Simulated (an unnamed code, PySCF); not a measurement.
Species: 1,1-difluoro-1-methoxyethane, C$_{3}$H$_{6}$F$_{2}$O (charge 0, singlet). SMILES: CC(F)(OC)F
Structure (B3LYP-D3(BJ)/def2-TZVP (unnamed code) minimum search):
```xyz
12

C      1.6896    -1.0185     0.2085
O      0.9300     0.1437     0.5371
C     -0.3139     0.2409    -0.0185
C     -1.2971    -0.8555     0.3206
F     -0.7976     1.4389     0.3963
F     -0.2022     0.3290    -1.3935
H      1.2729    -1.9125     0.6787
H      1.7462    -1.1582    -0.8719
H      2.6865    -0.8408     0.6028
H     -2.2649    -0.6085    -0.1111
H     -1.3901    -0.9337     1.4027
H     -0.9645    -1.8081    -0.0871
```
Charge 0, spin multiplicity 1.


Quantity: enthalpy of formation at 298 K (from the atomisation energy, B3LYP-D3(BJ)/def2-TZVP harmonic zero-point and thermal terms from PySCF, and the atoms' enthalpies of formation in the G2/97 table; no spin-orbit terms, and no core term in the frozen-core levels), in kcal/mol. Correlated levels leave the core frozen unless marked. UHF or UKS for open shells. Spin-orbit coupling is left out. Non-relativistic. The coupled-cluster limit lacks core correlation, which all-electron functionals hold. CBS(X,Y): correlation extrapolated as X^-3; Hartree-Fock from the larger set. The bracket is a focal-point correction in the basis named.

```json
[
 {"level": "HF/aug-cc-pVTZ", "program": "unnamed code", "enthalpy of formation at 298 K (kcal/mol)": "154.7"},
 {"level": "HF/def2-TZVPD", "program": "PySCF", "enthalpy of formation at 298 K (kcal/mol)": "156.8"}
]
```

Estimate the value at RI-MP2/CBS(cc-pVTZ,cc-pVQZ)+[CCSD(T)-MP2]/cc-pVTZ as computed with the unnamed code.

-165.9 kcal/mol, so HF/def2-TZVPD differs from it by 322.7 kcal/mol.
